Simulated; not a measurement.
A set of cells, compared by their volume per atom.

Cell A: C (C2/c), 8 atoms in the cell; this is a structure built by hand that this text hasn't matched to a measured one, k-point mesh 12×12×12 on the run's own vectors.
```
C
1.0
    2.72763     0.00000    -3.58938
    4.63021     0.00000    -0.51879
    2.31510    -5.48252    -0.25940
C
8
Direct
  0.44803   0.73654   0.08977
  0.55197   0.26346   0.91023
  0.05197   0.17369   0.08977
  0.94803   0.82631   0.91023
  0.87653   0.56486   0.13614
  0.12347   0.43514   0.86386
  0.62347   0.29900   0.13614
  0.37653   0.70100   0.86386
```

Cell B: C (Ibam), 6 atoms in the cell; this is a structure built by hand that this text hasn't matched to a measured one, k-point mesh 16×16×16 on the run's own vectors.
```yaml
crystal:
  lattice:
    - [0.00000, -2.66364, 0.00000]
    - [-3.62869, -1.33182, 0.05341]
    - [-0.68028, -1.33182, -3.56477]
  atoms:
    - { symbol: C, position: [0.34471, 0.32987, 0.32987] }
    - { symbol: C, position: [0.65529, 0.67013, 0.67013] }
    - { symbol: C, position: [0.00446, 0.17013, 0.17013] }
    - { symbol: C, position: [0.99554, 0.82987, 0.82987] }
    - { symbol: C, position: [0.00000, 0.25000, 0.75000] }
    - { symbol: C, position: [0.00000, 0.75000, 0.25000] }
```

Cell C: C (P4₃2₁2), 12 atoms in the cell; this is a structure built by hand that this text hasn't matched to a measured one, k-point mesh 10×10×8 on the run's own vectors.
```
C
1.0
    3.80188     0.00000     0.00000
    0.00000     3.80188     0.00000
    0.00000     0.00000     4.68089
C
12
Direct
  0.92431   0.07569   0.25000
  0.42431   0.42431   0.00000
  0.07569   0.92431   0.75000
  0.57569   0.57569   0.50000
  0.37913   0.83332   0.96641
  0.66668   0.87913   0.71641
  0.62087   0.16668   0.46641
  0.33332   0.12087   0.21641
  0.87913   0.66668   0.28359
  0.16668   0.62087   0.53359
  0.12087   0.33332   0.78359
  0.83332   0.37913   0.03359
```

Cell D: C (Pm-3n), 46 atoms in the cell; this is a structure built by hand that this text hasn't matched to a measured one, k-point mesh 5×5×5 on the run's own vectors.
```
CELL_PARAMETERS angstrom
      6.69746     0.00000     0.00000
      0.00000     6.69746     0.00000
      0.00000     0.00000     6.69746
ATOMIC_POSITIONS crystal
  C  0.25000 0.00000 0.50000
  C  0.75000 0.00000 0.50000
  C  0.50000 0.25000 0.00000
  C  0.50000 0.75000 0.00000
  C  0.00000 0.50000 0.25000
  C  0.00000 0.50000 0.75000
  C  0.18449 0.18449 0.18449
  C  0.81551 0.81551 0.18449
  C  0.81551 0.18449 0.81551
  C  0.18449 0.81551 0.81551
  C  0.68449 0.68449 0.31551
  C  0.31551 0.31551 0.31551
  C  0.68449 0.31551 0.68449
  C  0.31551 0.68449 0.68449
  C  0.81551 0.81551 0.81551
  C  0.18449 0.18449 0.81551
  C  0.18449 0.81551 0.18449
  C  0.81551 0.18449 0.18449
  C  0.31551 0.31551 0.68449
  C  0.68449 0.68449 0.68449
  C  0.31551 0.68449 0.31551
  C  0.68449 0.31551 0.31551
  C  0.00000 0.30557 0.11876
  C  0.00000 0.69443 0.11876
  C  0.00000 0.30557 0.88124
  C  0.00000 0.69443 0.88124
  C  0.11876 0.00000 0.30557
  C  0.11876 0.00000 0.69443
  C  0.88124 0.00000 0.30557
  C  0.88124 0.00000 0.69443
  C  0.30557 0.11876 0.00000
  C  0.69443 0.11876 0.00000
  C  0.30557 0.88124 0.00000
  C  0.69443 0.88124 0.00000
  C  0.80557 0.50000 0.38124
  C  0.19443 0.50000 0.38124
  C  0.80557 0.50000 0.61876
  C  0.19443 0.50000 0.61876
  C  0.50000 0.61876 0.19443
  C  0.50000 0.61876 0.80557
  C  0.50000 0.38124 0.19443
  C  0.50000 0.38124 0.80557
  C  0.61876 0.80557 0.50000
  C  0.61876 0.19443 0.50000
  C  0.38124 0.80557 0.50000
  C  0.38124 0.19443 0.50000
```

Computed with an electronic-structure code (plane waves, PAW), the program's default PAW set. Each column's cells are at rest at that level, without a dispersion correction. Cell A is made of layers with wide gaps between them, so its volume depends strongly on how the functional treats the weak attraction across the gaps, and its PBE value is no guide to the true spacing. Cells are local rest points, mostly with their start's symmetry. Larger cells are relaxed from a start prepared with the learned potential CHGNet, on a coarser mesh till forces fall under 0.03 eV/Å, which some starts already meet. The meshes named are those of the closing points.

Values (Å³):

| cell | PBE | r2SCAN (own geometry) |
|---|---|---|
| A | 10.42 | 8.66 |
| B | 5.76 | 5.72 |
| C | 5.64 | 5.61 |
| D | 6.53 | 6.47 |

With PBE the value is lowest for C and highest for A. With r2SCAN (own geometry) the value is lowest for C and highest for A.

The program is a first-principles code.
